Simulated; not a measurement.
Job for the program: R-CCSD(T)/aug-cc-pV(D+d)Z on C2H3N (SMILES CC#N). Files ending in .json are basis or fitting sets from the Basis Set Exchange.

Input:
```yaml
crystal:
  periodic: [false, false, false]
  atoms:
    - {symbol: C, position_ang: [-1.41350472, -0.09924925, 3.81062733]}
    - {symbol: C, position_ang: [0.03146853, -0.01888853, 3.67730462]}
    - {symbol: N, position_ang: [1.17310230, 0.04481519, 3.55924557]}
    - {symbol: H, position_ang: [-1.85139150, 0.89642844, 3.73988533]}
    - {symbol: H, position_ang: [-1.82423017, -0.72031175, 3.01437857]}
    - {symbol: H, position_ang: [-1.68006639, -0.53553387, 4.77329834]}
basis:
  gaussian:
    orbitals: aug-cc-pV_D+d_Z.json
magnetization: {spin_polarized: false}
correlation: {method: ccsd_t, electrons: outside_noble_gas}
scf: {lower_state_search: off}
```

It printed:

```
WARN dft: RAYON_NUM_THREADS=2 ignored (pool sized by the plan → 2); use --threads N
Functional definition: HF
these checks for a lower state are left out or cut short: stability, starts, cluster_reference, orbital_swaps, neighbouring_geometries, increment
integrals: 0.12 GiB planned
959 factors; integrals over basis functions are off by at most 1.3e-3 eV
mean field: 0.17 GiB planned
mean field evaluation 1: about -3587.7169 eV, gradient 3.1e1 eV
mean field evaluation 2: about -3587.7193 eV, gradient 3.1e1 eV
mean field evaluation 4: about -3590.2941 eV, gradient 4.6e0 eV
mean field evaluation 8: about -3590.3688 eV, gradient 2.6e-4 eV
mean field -3590.36875685 eV, -131.9436181749 hartree, gradient 2.8e-6 eV, S^2 0.000000; 0 other end points of the search recorded, 0 dependent functions left out
3 core orbitals not correlated
reference -3590.36875685 eV, -131.9436181749 hartree; 8, 8 occupied and 85, 85 virtual orbitals, 959 factors
second order -11.89085374 eV of doubles, -0.00000000 eV of singles
coupled cluster: 0.36 GiB planned
cycle   1  -11.99434638 eV  change   -1.0e-1 eV  update   8.6e-2
cycle   2  -12.36980398 eV  change   -3.8e-1 eV  update   2.6e-2
cycle   3  -12.45804993 eV  change   -8.8e-2 eV  update   1.2e-2
cycle   4  -12.45850685 eV  change   -4.6e-4 eV  update   3.3e-3
cycle   5  -12.46150305 eV  change   -3.0e-3 eV  update   1.3e-3
cycle   6  -12.46167640 eV  change   -1.7e-4 eV  update   2.9e-4
cycle   7  -12.46171170 eV  change   -3.5e-5 eV  update   8.3e-5
cycle   8  -12.46176770 eV  change   -5.6e-5 eV  update   2.5e-5
cycle   9  -12.46177759 eV  change   -9.9e-6 eV  update   8.1e-6
perturbative correction -0.50390643 eV, -0.0185182198 hartree
Total energy: -3603.33444087 eV, -132.4200982743 hartree
Checks for a lower state left out: stability, starts, cluster_reference, orbital_swaps, neighbouring_geometries, increment
```

The calculation finished and met its thresholds.

Cost: around 8 core-seconds (rough).
